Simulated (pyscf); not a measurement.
## Concerted two-bond exchange: H₃C–O–Al [singlet] + H₂ → H₃C–OH + AlH [singlet]

Gas phase, singlet surface, charge 0. Bonds broken: O2–Al3, H7–H8. Bonds formed: O2–H7, Al3–H8. Optimised with ωB97X-D3(BJ)/def2-SVP in PySCF.

Transition state (Å):

```xyz
8

C      0.2514     0.4883    -0.9318
O     -0.7992    -0.0169    -0.1394
Al    -0.9658    -0.9859     1.5313
H      0.6141     1.4577    -0.5495
H     -0.0856     0.6223    -1.9722
H      1.0923    -0.2268    -0.9211
H     -1.5664     0.5692     0.4926
H     -2.1575     0.4963     1.4373
```

One imaginary mode, 1325i cm⁻¹; descent along it reached the two sides named, in the forms told below.

```csv
bond,change,reactant side (Å),saddle,product side
O2–Al3,breaks,1.692,1.939,2.084
H7–H8,breaks,0.761,1.117,2.403
O2–H7,forms,2.590,1.154,0.966
Al3–H8,forms,3.9,1.904,1.673
```

Electronic energies relative to the separated reactants (kcal/mol):

| level | barrier | reaction energy | reverse barrier |
|---|---|---|---|
| ωB97X-D3(BJ)/def2-TZVP | 38.8 | +45.2 | -6.4 |
| PBE/def2-TZVP | 34.2 | +44.7 | -10.5 |
| r²SCAN/def2-TZVP | 36.8 | +47.3 | -10.5 |
| B3LYP-D3(BJ)/def2-TZVP | 39.1 | +46.0 | -7.0 |
| PBE0-D3(BJ)/def2-TZVP | 35.3 | +43.6 | -8.3 |
| M06-2X/def2-TZVP | 40.5 | +47.1 | -6.6 |
| ωB97M-D3(BJ)/def2-TZVP | 39.1 | +44.6 | -5.6 |
| HF/def2-TZVP | 49.4 | +39.1 | 10.3 |

With ωB97M-D3(BJ)/def2-TZVP energies and thermal terms (ideal gas, 1 atm, RRHO with modes under 100 cm⁻¹ raised to 100, one conformer, R ln 2 for chiral ones without a mode under 150 cm⁻¹), in kcal/mol:

```json
[
 {"T (K)": "298", "ΔH‡": "39.2", "ΔG‡": "46.6", "ΔH": "+46.3", "ΔG": "+44.7"},
 {"T (K)": "600", "ΔH‡": "38.5", "ΔG‡": "54.5", "ΔH": "+45.6", "ΔG": "+43.2"},
 {"T (K)": "900", "ΔH‡": "38.3", "ΔG‡": "62.6", "ΔH": "+45.2", "ΔG": "+42.2"},
 {"T (K)": "1200", "ΔH‡": "38.6", "ΔG‡": "70.7", "ΔH": "+44.9", "ΔG": "+41.2"}
]
```

On the product side the descent ends in an adduct with a Al–O contact, 15.8 kcal/mol under the separated species and 9.4 kcal/mol under the saddle at ωB97X-D3(BJ)/def2-TZVP. At ωB97X-D3(BJ)/def2-TZVP, PBE, r²SCAN, B3LYP-D3(BJ), PBE0-D3(BJ), M06-2X, ωB97M-D3(BJ) the saddle lies under the separated products, which points to a path from their complex (located at ωB97X-D3(BJ) alone), and parting the products costs more than the saddle. What is counted as broken (Al–O) persists as a longer contact in the product adduct; parting that adduct is a step of its own. At the saddle there is also a short Al–H contact that neither side keeps. This saddle turned up in a search for another step; its sides and bond changes are read from the two ends of the descent. This is the saddle that the search found; another between the same sides may lie lower.
